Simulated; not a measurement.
Input file:

```yaml
crystal:
  periodic: [false, false, false]
  atoms:
    - {symbol: Al, position_ang: [0.000000, 0.000000, 0.504353]}
    - {symbol: Li, position_ang: [0.000000, 0.000000, -2.383647]}
    - {symbol: H, position_ang: [0.000000, 1.307862, 1.456762]}
    - {symbol: H, position_ang: [0.000000, -1.307862, 1.456762]}
basis:
  gaussian: {orbitals: 6-31G}
correlation: {active_space: {window: {electrons: 4, orbitals: 6}, fixed_orbitals: true, states: [{multiplicity: 1, weights: [0.5, 0.5]}], root: 1}}
accuracy: high
```

```sh
$ dft run in.yaml --threads 1 --pin off --events-out ev --progress --plain --max-ram 2393MiB
```

The program prints:

```
586 factors; integrals over basis functions are off by at most 3.4e-9 eV
mean field evaluation 1: about -6814.7933 eV, gradient 6.5e0 eV
mean field evaluation 2: about -6814.7995 eV, gradient 6.5e0 eV
mean field evaluation 4: about -6815.1781 eV, gradient 3.2e-1 eV
mean field evaluation 8: about -6815.1793 eV, gradient 3.4e-4 eV
mean field -6815.17925915 eV, -250.4532182795 hartree, gradient 2.9e-8 eV, S^2 0.000000; 0 other end points of the search recorded, 0 dependent functions left out
reference -6815.17925915 eV, -250.4532182795 hartree; 9, 9 occupied and 17, 17 virtual orbitals, 586 factors
state -6815.26452252 eV, -250.4563516505 hartree
state -6812.48421610 eV, -250.3541772739 hartree
Total energy: -6812.48421610 eV, -250.3541772739 hartree
```

Natural occupations, averaged over the states: 1.9996 1.4893 0.4982 0.0095 0.0021 0.0013.

Ran on 1 thread of AMD EPYC 9B14, shared host: 0.18 s wall, 0.08 GiB peak host memory.
